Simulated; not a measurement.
Results of PBE (plane waves, PAW) for fcc Pt.

Numerical settings: plane-wave cutoff 520 eV, 18×18×18 k mesh, Fermi–Dirac smearing 0.1 eV, perturbation theory, force constants from a 6×6×6 q mesh, scalar-relativistic PAW data made under PBE.

Quasi-harmonic isothermal bulk modulus against temperature at zero pressure (zero-point motion included); the last value is withheld.

```json
[
 {"T (K)": "300", "isothermal bulk modulus (GPa)": "232.8"},
 {"T (K)": "400", "isothermal bulk modulus (GPa)": "227.1"},
 {"T (K)": "500", "isothermal bulk modulus (GPa)": "221.3"},
 {"T (K)": "600", "isothermal bulk modulus (GPa)": "215.2"},
 {"T (K)": "700", "isothermal bulk modulus (GPa)": "209.0"},
 {"T (K)": "800", "isothermal bulk modulus (GPa)": "?"}
]
```

Question: Fit a straight line to the rows shown and predict the value at 800 K.

Answer: Means: 500 K and 221.08 GPa. Σ(T − T̄)(y − ȳ) = -5950.0 and Σ(T − T̄)² = 100000, so the slope is -0.0595 GPa/K. At 800 K: 221.08 + (-0.0595) × 300 = 203.2 GPa. The run gives 202.5 GPa.

Anharmonicity beyond the change of volume is left out.
